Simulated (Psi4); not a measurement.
# C3H2F+ (SMILES Fc1c[cH+]1) at HF/cc-pwCVTZ (density fitting, IEF-PCM n-heptane)

What is the energy difference between two shapes of C3H2F+ at HF/cc-pwCVTZ (density fitting, IEF-PCM n-heptane)? Input form: a Python script.

Program for the calculation: Psi4 1.11.

## (1) The structure to begin with

The species is C3H2F+ (6 atoms), meant as a singlet with charge +1. As SMILES, `Fc1c[cH+]1`. Geometry: relaxed at GFN2-xTB.

Bond lengths: F1–C2 1.251 Å, C2–C3 1.384 Å, C2–C4 1.384 Å, C3–C4 1.382 Å, C3–H5 1.077 Å, C4–H6 1.077 Å. Angles: F1–C2–C3 150.1°, F1–C2–C4 150.0°, C3–C2–C4 59.9°, C2–C3–C4 60.1°, C2–C4–C3 60.1°, C2–C3–H5 150.5°, C4–C3–H5 149.5°, C2–C4–H6 150.6°, C3–C4–H6 149.4°.

## (2) The energy at HF/cc-pwCVTZ (density fitting, IEF-PCM n-heptane)

File c3h2f.py:

```python
import psi4

psi4.set_memory('1600 MB')
psi4.set_num_threads(1)
psi4.core.set_output_file('run.log', False)

m = psi4.geometry("""
1 1
F     -0.466690    -1.833010     0.722760
C     -0.178030    -0.700530     0.276220
C      0.660170     0.122710    -0.455960
C     -0.464080     0.648280     0.152430
H      1.540110     0.265140    -1.059800
H     -1.091470     1.497420     0.364360
units angstrom
symmetry c1
""")

psi4.set_options(dict(scf_type='df', pcm=True))
psi4.pcm_helper("""
  Units = Angstrom
  Medium {
    SolverType = IEFPCM
    Solvent = C7H16
  }
  Cavity {
    Type = GePol
    RadiiSet = Bondi
    Scaling = True
    Area = 0.4
    Mode = Implicit
  }
""")

energy_value = psi4.energy('hf/cc-pwCVTZ')
print(f'total energy {energy_value:.8f} hartree = {energy_value * 27.211386:.5f} eV')
```

Command:

```console
$ python c3h2f.py
```

run.log:

```text
[...]
  Running in c1 symmetry.
[...]
  Nuclear repulsion =  100.791066773351162
[...]
  Multiplicity = 1
[...]
  Nalpha       = 14
  Nbeta        = 14
[...]
    Number of basis functions: 200
[...]
   @DF-RHF iter   1:  -213.91196994758263   -1.75138e-01   1.60664e-03 DIIS/ADIIS
[...]
   @DF-RHF iter   8:  -213.96348773521964   -6.63839e-08   2.51695e-07 DIIS
[...]
    Orbital Energies [Eh]
    ---------------------
    Doubly Occupied:
       1A    -26.522626     2A    -11.569684     3A    -11.484934
       4A    -11.483612     5A     -1.860854     6A     -1.417492
       7A     -1.036701     8A     -0.997757     9A     -0.924894
      10A     -0.899512    11A     -0.898756    12A     -0.733874
      13A     -0.675524    14A     -0.656204
[...]
  @DF-RHF Final Energy:  -213.96348773521964
   => Energetics <=
    Nuclear Repulsion Energy =            100.7910667733511616
    One-Electron Energy =                -484.4337876920350254
    Two-Electron Energy =                 169.7291055573359131
    PCM Polarization Energy =              -0.0498723738717191
    Total Energy =                       -213.9634877352196440
[...]
 Multipole Moments:
 ------------------------------------------------------------------------------------
     Multipole            Electronic (a.u.)      Nuclear  (a.u.)        Total (a.u.)
 ------------------------------------------------------------------------------------
 L = 1.  Multiply by 2.5417464519 to convert [e a0] to [Debye]
 Dipole X            :         -0.5937001            0.9947838            0.4010837
 Dipole Y            :         -2.3328811            3.9076970            1.5748159
 Dipole Z            :          0.9201241           -1.5413288           -0.6212047
 Magnitude           :                                                    1.7397726
[...]
```

On the terminal:

```text
total energy -213.96348774 hartree = -5822.24305 eV
```

It took 7.5 s on 1 thread of Intel Xeon 6975P-C (Granite Rapids), shared host; peak memory 0.33 GiB.

## (3) The distorted shape, same level

File run.py:

```python
import psi4

psi4.set_memory('1600 MB')
psi4.set_num_threads(1)
psi4.core.set_output_file('psi4.out', False)

m = psi4.geometry("""
1 1
F
C 1 1.260138
C 2 1.322025 1 150.95816
C 2 1.286703 1 133.03823 3 119.93043
H 3 1.098572 2 140.45773 1 -101.7275
H 4 1.226787 2 144.14527 1 45.82687
units angstrom
symmetry c1
""")

psi4.set_options({
    'reference': 'rhf',
    'scf_type': 'df',
    'pcm': True,
})
psi4.pcm_helper("""
  Units = Angstrom
  Medium {
    SolverType = IEFPCM
    Solvent = C7H16
  }
  Cavity {
    Type = GePol
    RadiiSet = Bondi
    Scaling = True
    Area = 0.4
    Mode = Implicit
  }
""")

e, wfn = psi4.energy("hf/cc-pwCVTZ", return_wfn=True)
print('E =', round(e, 9))
```

Command:

```console
$ python run.py
```

psi4.out:

```text
[...]
  Running in c1 symmetry.
[...]
  Nuclear repulsion =  102.948556766197811
[...]
  Multiplicity = 1
[...]
  Nalpha       = 14
  Nbeta        = 14
[...]
    Number of basis functions: 200
[...]
   @DF-RHF iter   1:  -213.86326021119675   -1.15904e-02   1.54696e-03 DIIS/ADIIS
[...]
   @DF-RHF iter   8:  -213.90739563004354   -2.82192e-07   5.36073e-07 DIIS
[...]
    Orbital Energies [Eh]
    ---------------------
    Doubly Occupied:
       1A    -26.502252     2A    -11.545437     3A    -11.493829
       4A    -11.476072     5A     -1.842524     6A     -1.454586
       7A     -1.025361     8A     -0.995164     9A     -0.904840
      10A     -0.883650    11A     -0.866910    12A     -0.726052
      13A     -0.692615    14A     -0.648944
[...]
  @DF-RHF Final Energy:  -213.90739563004354
   => Energetics <=
    Nuclear Repulsion Energy =            102.9485567661978109
    One-Electron Energy =                -488.8459639627393472
    Two-Electron Energy =                 172.0404421960650723
    PCM Polarization Energy =              -0.0504306295670965
    Total Energy =                       -213.9073956300435384
[...]
 Multipole Moments:
 ------------------------------------------------------------------------------------
     Multipole            Electronic (a.u.)      Nuclear  (a.u.)        Total (a.u.)
 ------------------------------------------------------------------------------------
 L = 1.  Multiply by 2.5417464519 to convert [e a0] to [Debye]
 Dipole X            :         -0.3991233            0.5761191            0.1769958
 Dipole Y            :         -0.2733217            0.5129839            0.2396621
 Dipole Z            :         -2.2824051            4.0880423            1.8056372
 Magnitude           :                                                    1.8300522
[...]
```

Standard output:

```text
E = -213.90739563
```

It took 8.1 s on 1 thread of Intel Xeon 6975P-C (Granite Rapids), shared host; peak memory 0.34 GiB.

## (4) Summary of results

At HF/cc-pwCVTZ (density fitting, IEF-PCM n-heptane):

| quantity | value |
| --- | --- |
| first shape: total energy | -213.96349 Eh |
| first shape: HOMO energy | -17.86 eV |
| first shape: LUMO energy | -1.03 eV |
| first shape: HOMO–LUMO gap | 16.82 eV |
| first shape: solvent term in the energy | -130.9 kJ/mol |
| distorted shape: total energy | -213.90740 Eh |
| distorted shape: HOMO energy | -17.66 eV |
| distorted shape: LUMO energy | -1.96 eV |
| distorted shape: HOMO–LUMO gap | 15.70 eV |
| distorted shape: solvent term in the energy | -132.4 kJ/mol |
| energy change with the atoms displaced | 1.526 eV |

What this shows: With the atoms displaced the energy rises by 1.53 eV (35 kcal/mol). The first shape isn't relaxed at this level, so the change isn't measured from a minimum.
